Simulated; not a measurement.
Results of r²SCAN (plane waves, PAW) for zinc-blende AlSb.

Settings: plane-wave cutoff 600 eV, 10×10×10 k mesh, scalar-relativistic PAW data made under PBE.

Computed at the level's own relaxed cell.

Hill averages of the elastic tensor: K = 55.7 GPa, G = 32.5 GPa. Volume 29.464 Å³/atom, mean atomic mass 74.371 u.

Question: Work out the density, the sound velocities of a polycrystal and the elastic Debye temperature at this level.

Answer: ρ = 1.66054 × 74.371/29.464 = 4.191 g/cm³. v_l = √[(K + 4G/3)/ρ] = 4.861 km/s and v_t = √(G/ρ) = 2.785 km/s. The mean follows from 3/v_m³ = 1/v_l³ + 2/v_t³: v_m = 3.094 km/s. Θ_D = (ħ/k_B) v_m (6π²/V)^(1/3) = 76.38 K Å s/km × 3.094 × 1.2620 Å⁻¹ = 298 K, counting all atoms of the cell.

The program is a code for electronic structure.
